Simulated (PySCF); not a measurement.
# One shape, several levels: C4H6 (1-methylcyclopropene)

Aim: a comparison of 6 runs (HF/def2-SVP, B3LYP/6-31G*, r2SCAN/6-31G*, B2PLYP/6-311G**, TPSS/pcseg-2, MP2/def2-SVP) of C4H6 (1-methylcyclopropene). Input form: a Python script.

The results are computed with PySCF 2.14.0.

**1. Starting point**

C4H6 has 10 atoms, charge 0, and is taken as a singlet. As SMILES, `CC1=CC1`. The shape is that of a PBE0-D4/def2-TZVP optimisation.

Bond lengths: C1–C2 1.466 Å, C2–C3 1.289 Å, C2–C4 1.499 Å, C3–C4 1.499 Å, C1–H5 1.091 Å, C1–H6 1.094 Å, C1–H7 1.094 Å, C3–H8 1.077 Å, C4–H9 1.092 Å, C4–H10 1.092 Å. Some angles: C1–C2–C3 152.0°, C1–C2–C4 143.5°, C3–C2–C4 64.5°, C2–C3–C4 64.5°, C2–C4–C3 50.9°, C2–C1–H5 111.7°, C2–C1–H6 110.4°, C2–C1–H7 110.4°, C2–C3–H8 150.2°, C4–C3–H8 145.2°.

**2. Energy and gradient at HF/def2-SVP (run 1)**

Contents of start.xyz:

```xyz
10
C4H6
C     -1.052000     0.764450    -0.696000
C     -0.077490    -0.131870    -0.065620
C      0.394240    -1.304990     0.184780
C      1.141980    -0.163730     0.805090
H     -1.795560     0.210480    -1.271520
H     -1.567100     1.360960     0.062940
H     -0.545630     1.469970    -1.361510
H      0.347530    -2.374650     0.071740
H      1.046760     0.029530     1.875710
H      2.107280     0.139860     0.394370
```

Contents of calc.py:

```python
from pyscf import gto, scf

mol = gto.Mole()
mol.atom = 'start.xyz'
mol.basis = 'def2-svp'
mol.max_memory = 1860
mol.verbose = 4
mol.charge = 0
mol.spin = 0
mol.build()

mf = scf.RHF(mol)
mf.conv_tol = 1e-10
mf.kernel()
if not mf.converged:
    mf = mf.newton().run(mf.mo_coeff, mf.mo_occ)

etot = mf.e_tot
print(f'total energy: {etot:.8f} hartree')
grad = mf.nuc_grad_method().kernel()
dip = mf.dip_moment()
pop, q = mf.mulliken_pop()
```

Launch:

```bash
$ OMP_NUM_THREADS=1 python calc.py
```

The log of the run:

```text
PySCF version 2.14.0

[... 66 lines left out ...]
converged SCF energy = -154.758294260678
total energy: -154.75829426 hartree
[... 11 lines left out ...]
Dipole moment(X, Y, Z, Debye): -0.72837,  0.18933, -0.50654
[... 97 lines left out ...]
charge of    9H =      0.03868
```

It took 13 s on 1 thread of Intel Xeon at 2.50GHz (Skylake/Cascade Lake), shared host; peak memory 0.17 GiB.

**3. Energy and gradient at B3LYP/6-31G(d) (spherical functions) (run 2)**

Contents of run.py:

```python
# CC1=CC1
from pyscf import gto, dft

mol = gto.M(
    atom=[
    ('C', (-1.052000, 0.764450, -0.696000)),
    ('C', (-0.077490, -0.131870, -0.065620)),
    ('C', (0.394240, -1.304990, 0.184780)),
    ('C', (1.141980, -0.163730, 0.805090)),
    ('H', (-1.795560, 0.210480, -1.271520)),
    ('H', (-1.567100, 1.360960, 0.062940)),
    ('H', (-0.545630, 1.469970, -1.361510)),
    ('H', (0.347530, -2.374650, 0.071740)),
    ('H', (1.046760, 0.029530, 1.875710)),
    ('H', (2.107280, 0.139860, 0.394370)),
],
    max_memory=1860,
    verbose=4,
    basis='6-31g*',
)

calc0 = dft.RKS(mol, xc='b3lyp')
calc0.conv_tol = 1e-10
calc0.grids.level = 5
calc0.kernel()
if not calc0.converged:
    calc0 = calc0.newton().run(calc0.mo_coeff, calc0.mo_occ)

e_tot = calc0.e_tot
print('Final energy', e_tot)
grad = calc0.nuc_grad_method().kernel()
calc0.analyze()
```

Launch:

```bash
$ OMP_NUM_THREADS=1 python run.py
```

The log of the run:

```text
PySCF version 2.14.0

[... 103 lines left out ...]
MO #3   energy= -10.1785225867629  occ= 2
[... 12 lines left out ...]
MO #16  energy= 0.0310558952541822 occ= 0
[... 12 lines left out ...]
MO #29  energy= 0.535078085194304  occ= 0
[... 12 lines left out ...]
MO #42  energy= 0.913402811688889  occ= 0
[... 12 lines left out ...]
MO #55  energy= 1.88032961165704   occ= 0
[... 12 lines left out ...]
MO #68  energy= 3.13887689620847   occ= 0
[... 81 lines left out ...]
Dipole moment(X, Y, Z, Debye): -0.72549,  0.17417, -0.50570
```

Wall time 48 s (1 thread of Intel Xeon at 2.50GHz (Skylake/Cascade Lake), shared host); peak memory 0.7 GiB.

**4. Energy and gradient at r2SCAN/6-31G(d) (spherical functions) (run 3)**

Contents of run.py:

```python
from pyscf import gto, dft

molecule = gto.M(
    atom='''
C     -1.987992     1.444601    -1.315249
C     -0.146435    -0.249198    -0.124004
C      0.745006    -2.466074     0.349184
C      2.158029    -0.309405     1.521400
H     -3.393117     0.397750    -2.402825
H     -2.961390     2.571842     0.118939
H     -1.031091     2.777841    -2.572881
H      0.656737    -4.487438     0.135569
H      1.978090     0.055804     3.544578
H      3.982182     0.264297     0.745251
''',
    max_memory=1860,
    verbose=3,
    unit='bohr',
    basis='6-31g*',
)

mf = dft.RKS(molecule)
mf.xc = 'r2scan'
mf.conv_tol = 1e-10
mf.grids.level = 5
mf.kernel()
if not mf.converged:
    mf = mf.newton().run(mf.mo_coeff, mf.mo_occ)

energy = mf.e_tot
print('Final energy', energy)
grad = mf.nuc_grad_method().kernel()
mf.analyze()
```

Launch:

```bash
$ OMP_NUM_THREADS=1 python run.py
```

The log of the run:

```text
converged SCF energy = -155.834026223503
[... 17 lines left out ...]
MO #8   energy= -0.49712233102232  occ= 2
[... 11 lines left out ...]
MO #20  energy= 0.147928673725416  occ= 0
[... 11 lines left out ...]
MO #32  energy= 0.637103810801636  occ= 0
[... 11 lines left out ...]
MO #44  energy= 0.991986624945273  occ= 0
[... 11 lines left out ...]
MO #56  energy= 2.04673574572693   occ= 0
[... 11 lines left out ...]
MO #68  energy= 3.187193264968     occ= 0
[... 11 lines left out ...]
Dipole moment(X, Y, Z, Debye): -0.75203,  0.20517, -0.52232
```

It took 61 s on 1 thread of Intel Xeon at 2.50GHz (Skylake/Cascade Lake), shared host; peak memory 0.7 GiB.

Runs 4 to 5 aren't shown in full; the table further down has their settings and results.

**5. Energy and forces at MP2/def2-SVP (run 6)**

Contents of job.py:

```python
import pyscf.grad
from pyscf import gto, mp

system = gto.M(
    atom='''
C   -1.052000   0.764450  -0.696000
C   -0.077490  -0.131870  -0.065620
C    0.394240  -1.304990   0.184780
C    1.141980  -0.163730   0.805090
H   -1.795560   0.210480  -1.271520
H   -1.567100   1.360960   0.062940
H   -0.545630   1.469970  -1.361510
H    0.347530  -2.374650   0.071740
H    1.046760   0.029530   1.875710
H    2.107280   0.139860   0.394370
''',
    basis='def2-svp',
    max_memory=1860,
    charge=0,
    spin=0,
    verbose=4,
)

hf = system.RHF()
hf.conv_tol = 1e-10
hf.kernel()
if not hf.converged:
    hf = hf.newton().run(hf.mo_coeff, hf.mo_occ)

pt = mp.MP2(hf, frozen=4).run()
energy = pt.e_tot
print(f'total energy: {energy:.8f} hartree')
grad = pt.Gradients().kernel()
dip = hf.dip_moment()
pop, q = hf.mulliken_pop()
```

Launch:

```bash
$ OMP_NUM_THREADS=1 python job.py
```

The log of the run:

```text
PySCF version 2.14.0

[... 66 lines left out ...]
converged SCF energy = -154.758294260678
[... 8 lines left out ...]
total energy: -155.30243255 hartree
[... 8 lines left out ...]
Dipole moment(X, Y, Z, Debye): -0.72837,  0.18933, -0.50654
[... 97 lines left out ...]
charge of    9H =      0.03868
```

Run time: 23 s. Hardware: 1 thread of Intel Xeon at 2.50GHz (Skylake/Cascade Lake), shared host; peak memory 0.44 GiB.

**6. Overview of the runs**

```
run                                level  integration grid      task  energy (Eh)  dipole moment (D) of the reference  HOMO energy (eV)  LUMO energy (eV)  wall time
  1                          HF/def2-SVP                 –  gradient  -154.758294                                0.91             -9.36              4.84       13 s
  2   B3LYP/6-31G* (spherical functions)                 5  gradient  -155.941227                                0.90             -6.36              0.85       48 s
  3  r2SCAN/6-31G* (spherical functions)                 5  gradient  -155.834026                                0.94             -5.65              0.14       61 s
  4                      B2PLYP/6-311G**                 5    energy  -155.805456                                0.90             -7.71              2.27       41 s
  5                         TPSS/pcseg-2                 5  gradient  -156.031771                                0.91             -5.77             -0.39     11 min
  6                         MP2/def2-SVP                 –  gradient  -155.302433                                0.91             -9.36              4.84       23 s
```

**7. Results**

```
                                          quantity          value
                               run 6: total energy  -155.30243 Eh
       run 6: dipole moment (Hartree–Fock density)         0.91 D
        run 6: HOMO energy (Hartree–Fock orbitals)       -9.36 eV
        run 6: LUMO energy (Hartree–Fock orbitals)        4.84 eV
      run 6: HOMO–LUMO gap (Hartree–Fock orbitals)       14.20 eV
run 6: correlation energy (4 core orbitals frozen)     -544.1 mEh
                   run 6: largest force on an atom     1.159 eV/Å
```

In words: Over runs 1, 2, 3, 4, 5 the dipole moment (its size) runs from 0.90 D (B3LYP/6-31G*) to 0.94 D (r2SCAN/6-31G*). Over runs 1, 2, 3, 4, 5 the HOMO–LUMO gap runs from 5.38 eV (TPSS/pcseg-2) to 14.20 eV (HF/def2-SVP). The two ends differ in method and basis. Totals of different functionals can't be ranked against each other. All runs together took 14 min, the longest 11 min.
